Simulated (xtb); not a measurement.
CH$_{2}$O, triplet, geometry from GFN2-xTB (a higher spin typed on purpose: for a closed-shell molecule this is an excited state). Base run: GFN1-xTB in xtb.

Geometry (Å):
```xyz
4

C     -0.5314     0.0988     0.2038
O      0.6758    -0.1309    -0.1334
H     -1.2848    -0.6417    -0.1147
H     -0.9334     1.0967    -0.0409
```
Charge 0, spin multiplicity 3.
All else is at xtb's defaults.
Base energy -7.69684 Eh.

The base run was repeated with changes; each row names its change, and settings that it needs were set with it.

```tsv
change	ΔE vs base (eV)	SCF cycles	dipole (D)
base	0.00	8	3.49
charge = 0; multiplicity = 7	28.69	10	1.62
charge = 0; multiplicity = 1	-3.23	9	3.60
charge = -1; multiplicity = 2	-7.83	9	-
charge = 1; multiplicity = 4	20.22	9	-
charge = 1; multiplicity = 2	14.38	10	-
charge = 2; multiplicity = 3	44.76	10	-
charge = 0; multiplicity = 5	11.96	10	1.75
```

All states are at the same geometry, so the differences are vertical. In GFN-xTB differences between charges lack an empirical shift and aren't ionisation energies, and spin states lack spin polarisation.
